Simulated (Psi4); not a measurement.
# C3H4O (methylketene) at revPBE/cc-pVDZ

What is the vertical ionisation energy of C3H4O (methylketene) at revPBE/cc-pVDZ? 

The calculation is run with Psi4 1.11.

2 further runs of the same task are left out: 2 set aside as unsound or not needed.

### 1 Starting point

The species is C3H4O (8 atoms), meant as a singlet with charge 0. As SMILES, `CC=C=O`. The coordinates come from a PBE0-D4/def2-TZVP relaxation.

Bond lengths: C1–C2 1.502 Å, C2–C3 1.308 Å, C3–O4 1.160 Å, C1–H5 1.093 Å, C1–H6 1.093 Å, C1–H7 1.090 Å, C2–H8 1.084 Å. Angles: C1–C2–C3 123.5°, C2–C3–O4 179.9°, C1–C2–H8 121.0°, C3–C2–H8 115.6°, C2–C1–H5 111.1°, C2–C1–H6 111.1°, C2–C1–H7 111.3°, H5–C1–H6 107.9°, H5–C1–H7 107.7°, H6–C1–H7 107.7°.

### 2 The energy at revPBE/cc-pVDZ

Input file calc.inp:

```
memory 2200 MB

molecule {
  0 1
  C     -0.527260     0.797080    -0.183660
  C     -0.086970    -0.563690     0.274760
  C      1.122630    -1.027770     0.097370
  O      2.196540    -1.437400    -0.061070
  H     -1.351730     0.723880    -0.897750
  H     -0.866500     1.405090     0.659100
  H      0.287360     1.332930    -0.671970
  H     -0.774070    -1.230150     0.783200
  symmetry c1
  no_reorient
  no_com
}

set puream true
set e_convergence 1e-09
set d_convergence 1e-08
set scf_type pk
set dft_radial_points 99
set dft_spherical_points 590

result, w = energy("revpbe/cc-pVDZ", return_wfn=True)
oeprop(w, "DIPOLE", "MAYER_INDICES", "MULLIKEN_CHARGES", title="REVPBE")
```

Run with:

```
$ psi4 -n 1 calc.inp calc.out
```

calc.out:

```text
[...]
  Running in c1 symmetry.
[...]
  Nuclear repulsion =  102.657274662979461
[...]
  Multiplicity = 1
[...]
  Nalpha       = 15
  Nbeta        = 15
[...]
    Number of basis functions: 76
[...]
   @RKS iter   1:  -191.50873461121688   -1.03172e-01   1.07937e-02 DIIS/ADIIS
[...]
   @RKS iter  12:  -191.87493421096752   -2.55795e-12   4.44397e-09 DIIS
[...]
    Orbital Energies [Eh]
    ---------------------
    Doubly Occupied:
       1A    -18.829003     2A    -10.005230     3A     -9.919779
       4A     -9.909356     5A     -1.019560     6A     -0.725432
       7A     -0.616866     8A     -0.467572     9A     -0.434022
      10A     -0.403193    11A     -0.392264    12A     -0.361384
      13A     -0.351321    14A     -0.333379    15A     -0.185377
[...]
  @RKS Final Energy:  -191.87493421096752
   => Energetics <=
    Nuclear Repulsion Energy =            102.6572746629794608
    One-Electron Energy =                -462.1909297968678629
    Two-Electron Energy =                 193.9364393527904440
    DFT Exchange-Correlation Energy =     -26.2777184298695836
    Empirical Dispersion Energy =           0.0000000000000000
    VV10 Nonlocal Energy =                  0.0000000000000000
    Total Energy =                       -191.8749342109675240
[...]
 Multipole Moments:
 ------------------------------------------------------------------------------------
     Multipole            Electronic (a.u.)      Nuclear  (a.u.)        Total (a.u.)
 ------------------------------------------------------------------------------------
 L = 1.  Multiply by 2.5417464519 to convert [e a0] to [Debye]
 Dipole X            :        -34.3654769           33.8596970           -0.5057799
 Dipole Y            :         26.7767530          -26.5199062            0.2568468
 Dipole Z            :         -0.9264366            0.9729066            0.0464700
 Magnitude           :                                                    0.5691599
[...]
  Mulliken Charges: (a.u.)
   Center  Symbol    Alpha    Beta     Spin     Total
       1     C     2.97910  2.97910  0.00000  0.04179
       2     C     3.11610  3.11610  0.00000 -0.23219
       3     C     2.93343  2.93343  0.00000  0.13314
       4     O     4.03853  4.03853  0.00000 -0.07705
       5     H     0.47995  0.47995  0.00000  0.04011
       6     H     0.47997  0.47997  0.00000  0.04006
       7     H     0.48974  0.48974  0.00000  0.02053
       8     H     0.48319  0.48319  0.00000  0.03362
   Total alpha = 15.00000, Total beta = 15.00000, Total charge =  0.00000
[...]
```

Run time: 13 s. Hardware: 1 thread of Intel Xeon 6975P-C (Granite Rapids), shared host; peak memory 1.2 GiB.

### 3 The doublet cation: energy and forces at U-revPBE/cc-pVDZ

Input file job.inp:

```
memory 2.2 GB

molecule m {
  1 2
  C     -0.99637700     1.50626290    -0.34706710
  C     -0.16434948    -1.06521972     0.51922115
  C      2.12146324    -1.94220382     0.18400263
  O      4.15085902    -2.71629233    -0.11540557
  H     -2.55439949     1.36793495    -1.69650163
  H     -1.63744769     2.65523528     1.24551849
  H      0.54303170     2.51887264    -1.26983926
  H     -1.46278030    -2.32464659     1.48003350
  units bohr
  symmetry c1
}

set {
  reference            uks
  puream               true
  e_convergence        1e-09
  d_convergence        1e-08
  scf_type             pk
  dft_radial_points    99
  dft_spherical_points 590
  maxiter              100
}

energy_value, wavefunction = gradient('revpbe/cc-pVDZ', return_wfn=True)
oeprop(wavefunction, 'QUADRUPOLE', 'MAYER_INDICES', 'LOWDIN_CHARGES', title='REVPBE')
```

Run with:

```
$ psi4 -n 1 job.inp job.out
```

job.out:

```text
[...]
  Running in c1 symmetry.
[...]
  Nuclear repulsion =  102.657274755600483
[...]
  Multiplicity = 2
[...]
  Nalpha       = 15
  Nbeta        = 14
[...]
    Number of basis functions: 76
[...]
   @UKS iter   1:  -191.35062889928668    5.49335e-02   8.09941e-03 DIIS/ADIIS
[...]
   @UKS iter  14:  -191.55610982570832   -6.22435e-12   5.60872e-09 DIIS
[...]
   @S^2 Observed:                7.534661263E-01
[...]
  @UKS Final Energy:  -191.55610982570832
   => Energetics <=
    Nuclear Repulsion Energy =            102.6572747556004828
    One-Electron Energy =                -453.8505288616005373
    Two-Electron Energy =                 185.5636573946754879
    DFT Exchange-Correlation Energy =     -25.9265131143837593
    Empirical Dispersion Energy =           0.0000000000000000
    VV10 Nonlocal Energy =                  0.0000000000000000
    Total Energy =                       -191.5561098257083188
[...]
  -Total Gradient:
     Atom            X                  Y                   Z
    ------   -----------------  -----------------  -----------------
       1       -0.020936709725     0.009267861801     0.002369598164
       2        0.068746324684    -0.043883955520    -0.002359450282
       3       -0.083840002384     0.032046316170     0.012337663623
       4        0.009228662564    -0.003613367726    -0.001320176955
       5        0.014222312838     0.004603565202     0.005633018665
       6        0.008394730678    -0.003578649721    -0.013090227424
       7       -0.007788695967    -0.005107576425     0.004699865780
       8        0.011971926062     0.010263187458    -0.008268682632
[...]
 Multipole Moments:
 ------------------------------------------------------------------------------------
     Multipole            Electronic (a.u.)      Nuclear  (a.u.)        Total (a.u.)
 ------------------------------------------------------------------------------------
 L = 1.  Multiply by 2.5417464519 to convert [e a0] to [Debye]
 Dipole X            :          4.0680225           -5.1059281           -1.0379057
 Dipole Y            :         -3.7606003            4.1141787            0.3535785
 Dipole Z            :          0.3684992           -0.1972446            0.1712546
 Magnitude           :                                                    1.1097721
 L = 2.  Multiply by 1.3450342976 to convert [e a0^2] to [Debye ang]
 Quadrupole XX       :       -155.9550035          145.2531986          -10.7018049
 Quadrupole XY       :         94.3112830          -96.7180240           -2.4067410
[...]
```

Run time: 24 s. Hardware: 1 thread of Intel Xeon 6975P-C (Granite Rapids), shared host; peak memory 1.2 GiB.

### 4 What came out

At revPBE/cc-pVDZ:

| quantity | value |
| --- | --- |
| singlet C3H4O: total energy | -191.87493 Eh |
| singlet C3H4O: dipole moment | 1.45 D |
| singlet C3H4O: HOMO energy | -5.04 eV |
| singlet C3H4O: LUMO energy | -1.59 eV |
| singlet C3H4O: HOMO–LUMO gap | 3.46 eV |
| doublet cation: total energy | -191.55611 Eh |
| doublet cation: HOMO energy (highest over α and β) | -13.56 eV |
| doublet cation: LUMO energy (lowest over α and β) | -12.25 eV |
| doublet cation: ⟨S²⟩ | 0.753 |
| doublet cation: largest force on an atom | 4.659 eV/Å |
| vertical ionisation energy (to the doublet cation) | 8.676 eV |

**Reading.** Removing an electron at fixed nuclei costs 8.68 eV (837 kJ/mol). The negative HOMO energy of the first species, 5.04 eV, lies 3.63 eV below that difference. Mulliken charges (singlet C3H4O) run from -0.23 on C2 to +0.13 on C3.
